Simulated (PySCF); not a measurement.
**Structure from NMR data**

An unknown has the formula C$_{3}$H$_{5}$F. Its calculated NMR data are:

$^{1}$H NMR (500 MHz, computed): δ 4.59 (dtt, J = 70.1, 6.8, 2.6 Hz, 1H), 0.90 (m, 2H), 0.46 (m, 2H).

$^{13}$C{$^{1}$H} NMR (computed): δ 71.1 (CH, d, J = 282.3 Hz), 6.8 (CH2, d, J = 8.5 Hz).

- GFN2-xTB structure
- shieldings: GIAO PBE0/pcSseg-1
- J couplings at B3LYP/pcJ-1
- code: PySCF 2.14
- one conformer, in vacuum, no relativistic terms, fast rotation and ring inversion assumed for equivalent nuclei

Referencing at the same level of theory: TMS for $^{1}$H (σref 31.72) and $^{13}$C (σref 186.93).

Task: Choose the structure that fits.
A. FC1CC1
B. C=C(C)F
C. C=CCF
D. C/C=C/F

Result: A. 

- The formula gives 1 degree of unsaturation (1 ring in the answer).
- 2 carbon signals for 3 carbons: some carbons are equivalent by symmetry or fast rotation.
- Carbon types of the structure: 1 × CH, 2 × CH2, which accounts for all hydrogens.
- δC 71.1, 6.8: three-membered-ring carbon.
- δH 4.59, 0.90, 0.46: hydrogen on a three-membered-ring carbon.

The others: C/C=C/F would give 3 carbon signals, not 2; C=C(C)F would give 3 carbon signals, not 2; C=CCF would give 3 carbon signals, not 2.

Common functionals overestimate the size of one-bond C–F couplings by tens of Hz; these are unscaled. Splittings below 1 Hz are ignored in the labels, and close J values are merged. Couplings among chemically equivalent protons are left out too, so labels in AA′BB′ or AA′XX′ sets are apparent multiplicities. Unscaled 3J(H,H) at this level run about 10 % above measured values. Shifts are as computed. Against solution values, carbons near 30 ppm lie about +3 ppm off and those near 130 ppm about +5 ppm. Of 1211 compounds with measured shifts, 218 miss one by over three times the rms of a fit or turn the order of signals round; such compounds aren't used in these exercises.

Wall time of the runs with 9 atoms in the input: PBE0/pcSseg-1 NMR shielding (4 runs), 4.9 to 7.9 s each; B3LYP/pcJ-1 indirect spin-spin coupling, 18 s. They ran on one thread (processor not recorded). The times give a sense of scale, and aren't a controlled comparison.
